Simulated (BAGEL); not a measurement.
# B3LYP/6-31G(d) (density fitting with qzvpp-jkfit, spherical functions) run of C2H3P (SMILES C#CP)

Aim: the energy change on altering one bond length of C2H3P at B3LYP/6-31G* (density fitting with qzvpp-jkfit, spherical functions), from 2 runs. 

Program for the calculation: BAGEL 1.2.2.

**1. The molecule**

The species is C2H3P (6 atoms), meant as a singlet with charge 0. As SMILES, `C#CP`. The shape is that of a GFN2-xTB optimisation.

Bond lengths: C1–C2 1.202 Å, C2–P3 1.763 Å, C1–H4 1.051 Å, P3–H5 1.401 Å, P3–H6 1.401 Å. Angles: C1–C2–P3 174.1°, C2–C1–H4 177.3°, C2–P3–H5 94.6°, C2–P3–H6 94.6°, H5–P3–H6 92.3°.

**2. A single-point energy at B3LYP/6-31G(d) (density fitting with qzvpp-jkfit, spherical functions)**

calc.json

```json
{ "bagel" : [

{
  "title" : "molecule",
  "basis" : "6-31gs.json",
  "df_basis" : "qzvpp-jkfit",
  "angstrom" : true,
  "geometry" : [
    { "atom" : "C", "xyz" : [      -1.317670,      -0.882830,      -0.123830 ] },
    { "atom" : "C", "xyz" : [      -0.242190,      -0.365280,       0.019160 ] },
    { "atom" : "P", "xyz" : [       1.392860,       0.234230,       0.296320 ] },
    { "atom" : "H", "xyz" : [      -2.272100,      -1.295750,      -0.273880 ] },
    { "atom" : "H", "xyz" : [       1.462050,       0.935690,      -0.914690 ] },
    { "atom" : "H", "xyz" : [       0.977060,       1.373930,       0.996910 ] }
  ]
},

{ "title" : "ks", "xc_func" : "b3lyp" },

{ "title" : "print", "file" : "orbitals.molden", "orbitals" : true }

]}
```

The basis set 6-31G* is read from a file made from the Basis Set Exchange's data (not shown).

On the command line:

```console
$ BAGEL_NUM_THREADS=1 BAGEL calc.json > calc.out
```

Log:

```text
* using 1 threads per process

  ===============================================================
  ===============================================================

  *** Geometry ***

  { "atom" : "C", "xyz" : [     -2.490035,     -1.668307,     -0.234005 ] },
  { "atom" : "C", "xyz" : [     -0.457673,     -0.690279,      0.036207 ] },
  { "atom" : "P", "xyz" : [      2.632124,      0.442631,      0.559964 ] },
  { "atom" : "H", "xyz" : [     -4.293647,     -2.448613,     -0.517558 ] },
  { "atom" : "H", "xyz" : [      2.762874,      1.768198,     -1.728514 ] },
  { "atom" : "H", "xyz" : [      1.846376,      2.596351,      1.883887 ] },

  Number of auxiliary basis functions:      332

  Since a DF basis is specified, we compute 2- and 3-index integrals:
    o Being stored without compression. Storage requirement is 0.007 GB

  Number of basis functions:       52
  Number of electrons      :       30

    * METHOD: MOLECULE                             0.09

  *** Kohn-Sham DFT ***

    * Removing 8959 points whose weight is below 1.00e-10
    * Grid points: 80477

  === Nuclear Repulsion ===
    81.7574811408

       - DIIS with orbital gradients will be used.

  === KS iteration (b3lyp / 6-31gs.json) ===
      0       -401.56481036          0.16128255           0.16
      1       -386.10210406          0.18875222           0.13
      2       -394.14009945          0.18393269           0.12
      3       -412.70419122          0.13297689           0.13
      4       -418.84900214          0.03978821           0.12
      5       -418.94475787          0.03461574           0.12
      6       -419.20445740          0.01708741           0.11
      7       -419.25730031          0.00872454           0.18
      8       -419.27378184          0.00168729           0.17
      9       -419.27437266          0.00028063           0.12
     10       -419.27438525          0.00015945           0.12
     11       -419.27439004          0.00001775           0.12
     12       -419.27439013          0.00000460           0.12
     13       -419.27439014          0.00000101           0.12
     14       -419.27439014          0.00000024           0.12
     15       -419.27439014          0.00000007           0.12
     16       -419.27439014          0.00000002           0.11
     17       -419.27439014          0.00000001           0.11
    * SCF iteration converged.

    * Permanent dipole moment:
           (    0.180030,    -0.228582,     0.098492) a.u.

    * METHOD: KS                                   2.58

    * METHOD: PRINT                                0.01

  ===============================================================
```

Run time: 2.9 s. Hardware: 1 thread of Intel Xeon at 2.60GHz (Ice Lake), shared host; peak memory 0.22 GiB.

**3. The distorted shape at the same level**

dft.json

```json
{ "bagel": [

{
  "title": "molecule",
  "basis": "6-31gs.json",
  "df_basis": "qzvpp-jkfit",
  "angstrom": "true",
  "geometry": [
    { "atom": "C", "xyz": [   -1.328049,   -0.988055,    0.057833 ] },
    { "atom": "C", "xyz": [   -0.252569,   -0.470505,    0.200823 ] },
    { "atom": "P", "xyz": [    1.382481,    0.129005,    0.477983 ] },
    { "atom": "H", "xyz": [   -2.282479,   -1.400975,   -0.092217 ] },
    { "atom": "H", "xyz": [    1.462050,    0.935690,   -0.914690 ] },
    { "atom": "H", "xyz": [    0.966681,    1.268705,    1.178573 ] }
  ]
},
{
  "title": "ks",
  "xc_func": "b3lyp"
},
{
  "title": "print",
  "file": "orbitals.molden",
  "orbitals": "true"
}

]}
```

The basis set 6-31G* is read from a file made from the Basis Set Exchange's data (not shown).

On the command line:

```console
$ BAGEL_NUM_THREADS=1 BAGEL dft.json > dft.out
```

Log:

```text
* using 1 threads per process

  ===============================================================
  ===============================================================

  *** Geometry ***

  { "atom" : "C", "xyz" : [     -2.509649,     -1.867153,      0.109289 ] },
  { "atom" : "C", "xyz" : [     -0.477286,     -0.889126,      0.379500 ] },
  { "atom" : "P", "xyz" : [      2.612510,      0.243784,      0.903257 ] },
  { "atom" : "H", "xyz" : [     -4.313260,     -2.647459,     -0.174265 ] },
  { "atom" : "H", "xyz" : [      2.762874,      1.768198,     -1.728514 ] },
  { "atom" : "H", "xyz" : [      1.826762,      2.397505,      2.227180 ] },

  Number of auxiliary basis functions:      332

  Since a DF basis is specified, we compute 2- and 3-index integrals:
    o Being stored without compression. Storage requirement is 0.007 GB

  Number of basis functions:       52
  Number of electrons      :       30

    * METHOD: MOLECULE                             0.13

  *** Kohn-Sham DFT ***

    * Removing 8772 points whose weight is below 1.00e-10
    * Grid points: 80664

  === Nuclear Repulsion ===
    80.8893181888

       - DIIS with orbital gradients will be used.

  === KS iteration (b3lyp / 6-31gs.json) ===
      0       -401.48847149          0.16050919           0.16
      1       -386.43500690          0.18973766           0.16
      2       -394.19241831          0.19044076           0.16
      3       -411.59346162          0.12646183           0.16
      4       -418.71947975          0.05234643           0.16
      5       -418.72136495          0.04641043           0.19
      6       -418.85343646          0.04314159           0.16
      7       -419.00070654          0.03506965           0.16
      8       -419.23353583          0.01355756           0.16
      9       -419.26417246          0.00217034           0.16
     10       -419.26506854          0.00053477           0.16
     11       -419.26512175          0.00020737           0.16
     12       -419.26513476          0.00002084           0.17
     13       -419.26513483          0.00001125           0.16
     14       -419.26513487          0.00000237           0.16
     15       -419.26513486          0.00000379           0.16
     16       -419.26513487          0.00000020           0.16
     17       -419.26513487          0.00000005           0.16
     18       -419.26513487          0.00000002           0.16
     19       -419.26513487          0.00000001           0.16
    * SCF iteration converged.

    * Permanent dipole moment:
           (    0.228032,    -0.163370,    -0.000119) a.u.

    * METHOD: KS                                   3.55

    * METHOD: PRINT                                0.01

  ===============================================================
```

Run time: 3.9 s. Hardware: 1 thread of Intel Xeon at 2.60GHz (Ice Lake), shared host; peak memory 0.22 GiB.

**4. Results**

Level: B3LYP/6-31G* (density fitting with qzvpp-jkfit, spherical functions).

| quantity | value |
| --- | --- |
| first shape: total energy | -419.27439 Eh |
| first shape: dipole moment | 0.78 D |
| first shape: HOMO energy | -6.87 eV |
| first shape: LUMO energy | 0.16 eV |
| first shape: HOMO–LUMO gap | 7.03 eV |
| distorted shape: total energy | -419.26513 Eh |
| distorted shape: dipole moment | 0.71 D |
| distorted shape: HOMO energy | -6.93 eV |
| distorted shape: LUMO energy | -0.44 eV |
| distorted shape: HOMO–LUMO gap | 6.49 eV |
| energy change with the P3–H5 bond stretched from 1.401 to 1.611 Å | 0.252 eV |

What this shows: With the P3–H5 bond stretched from 1.401 to 1.611 Å the energy rises by 0.25 eV (24.3 kJ/mol). The first shape isn't relaxed at this level, so the change isn't measured from a minimum.
